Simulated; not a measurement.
Task: a composite energy at a relaxed geometry of H₆PSi (charge +1), SMILES [SiH3][PH3+], with the program through its Python package. Give the script and its output. Settings (for the species named): PBE0, def2-SVP basis, multiplicity 1.

```xyz
8

Si   -1.1041    0.1249   -0.0186
P     1.0727   -0.1213    0.0181
H    -1.7055   -0.7933   -1.0199
H    -1.4543    1.5229   -0.3794
H    -1.6759   -0.1826    1.3177
H     1.4757   -1.4314    0.3553
H     1.7095    0.7247    0.9514
H     1.6819    0.1562   -1.2245
```

`composite_h6psi.py`:
```python
'''Relax H6PSi(+) cheaply, then refine its energy.'''

import itertools

import dft as az
from ase.data import atomic_numbers, covalent_radii
import numpy as np

GEOMETRY = '''
Si   -1.10410    0.12490   -0.01860
P     1.07270   -0.12130    0.01810
H    -1.70550   -0.79330   -1.01990
H    -1.45430    1.52290   -0.37940
H    -1.67590   -0.18260    1.31770
H     1.47570   -1.43140    0.35530
H     1.70950    0.72470    0.95140
H     1.68190    0.15620   -1.22450
'''

mol = az.Crystal.molecule()
for line in GEOMETRY.strip().splitlines():
    symbol, *xyz = line.split()
    mol = mol.atom(symbol, [float(v) for v in xyz])

calculation = (
    mol.calculation()
    .basis(gaussian='def2-SVP')
    .functional('pbe0')
    .charge(1)
)
symbols = [site.symbol for site in mol.cartesian_sites]
start = np.array([site.position_ang for site in mol.cartesian_sites], dtype=float)
r = calculation.relax(force_tolerance=0.01).run().report
end = np.array(r['positions_ang'])
# pairs closer than 1.2 times the sum of covalent radii, before or after
radius = [covalent_radii[atomic_numbers[s]] for s in symbols]
span = lambda where, i, j: np.linalg.norm(where[i] - where[j])
bonded = [(i, j) for i, j in itertools.combinations(range(len(symbols)), 2) if min(span(start, i, j), span(end, i, j)) < 1.2 * (radius[i] + radius[j])]
print('pair        before    after (A)')
for i, j in bonded:
    print(f'{symbols[i]}{i}-{symbols[j]}{j}'.ljust(10), f'{span(start, i, j):8.4f} {span(end, i, j):8.4f}')
for first, second in list(itertools.combinations(bonded, 2)):
    shared = set(first) & set(second)
    if shared and symbols[(j := shared.pop())] != 'H':
        i, k = sorted((set(first) | set(second)) - {j})
        u, v = end[i] - end[j], end[k] - end[j]
        angle = np.degrees(np.arccos(np.clip(u @ v / np.linalg.norm(u) / np.linalg.norm(v), -1, 1)))
        print(f'final angle {symbols[i]}{i}-{symbols[j]}{j}-{symbols[k]}{k}: {angle:.2f} deg')

minimum = az.Crystal.molecule()
for symbol, place in zip(symbols, end):
    minimum = minimum.atom(symbol, place.tolist())
at_minimum = minimum.calculation().charge(1)
# MP2 extrapolated to the basis limit, plus the small-basis difference CCSD(T) - MP2
level = lambda method, basis: at_minimum.basis(gaussian=basis).correlation(method).run().report
small, large, cluster = level('mp2', 'cc-pVDZ'), level('mp2', 'cc-pVTZ'), level('ccsd_t', 'cc-pVDZ')
corr = lambda each: (each['free_energy_ev'] - each['reference_energy_ev']) / 27.211386246
mp2_limit = (27 * corr(large) - 8 * corr(small)) / 19
pieces = {'HF / cc-pVTZ': large['reference_energy_ev'] / 27.211386246, 'MP2 correlation, DZ-TZ limit': mp2_limit, 'CCSD(T) - MP2 / cc-pVDZ': corr(cluster) - corr(small)}
for name, value in pieces.items():
    print(f'{name:32s} {value:14.6f} Ha')
print(f'{"sum":32s} {sum(pieces.values()):14.6f} Ha')
print('T1 diagnostic', round(cluster['correlation']['coupled_cluster']['t1_diagnostic'], 4))
```

Running `python composite_h6psi.py` prints:
```text
pair        before    after (A)
Si0-P1       2.1910   2.3219
Si0-H2       1.4857   1.4823
Si0-H3       1.4857   1.4823
Si0-H4       1.4857   1.4823
P1-H5        1.4116   1.4125
P1-H6        1.4115   1.4125
P1-H7        1.4114   1.4125
final angle P1-Si0-H2: 102.15 deg
final angle P1-Si0-H3: 102.15 deg
final angle P1-Si0-H4: 102.15 deg
final angle Si0-P1-H5: 113.45 deg
final angle Si0-P1-H6: 113.45 deg
final angle Si0-P1-H7: 113.45 deg
final angle H2-Si0-H3: 115.69 deg
final angle H2-Si0-H4: 115.69 deg
final angle H3-Si0-H4: 115.69 deg
final angle H5-P1-H6: 105.21 deg
final angle H5-P1-H7: 105.21 deg
final angle H6-P1-H7: 105.21 deg
HF / cc-pVTZ                        -632.941611 Ha
MP2 correlation, DZ-TZ limit          -0.303794 Ha
CCSD(T) - MP2 / cc-pVDZ               -0.056896 Ha
sum                                 -633.302301 Ha
T1 diagnostic 0.0112
```

Notes:
- Total energies depend on the basis set; only differences at equal settings carry meaning.
- The sum leaves out core correlation, relativity, the Hartree-Fock basis error and zero-point energy; a DZ-TZ extrapolation is rough.
- Inner cores stay frozen, so this is valence correlation.
- For Al to Cl the sets with a tight d function, cc-pV(X+d)Z, are usual.
- An extrapolation from small basis sets is rough.
- It ran for 36 s on 1 thread of AMD EPYC 7571 (shared host), peak memory 0.32 GiB.
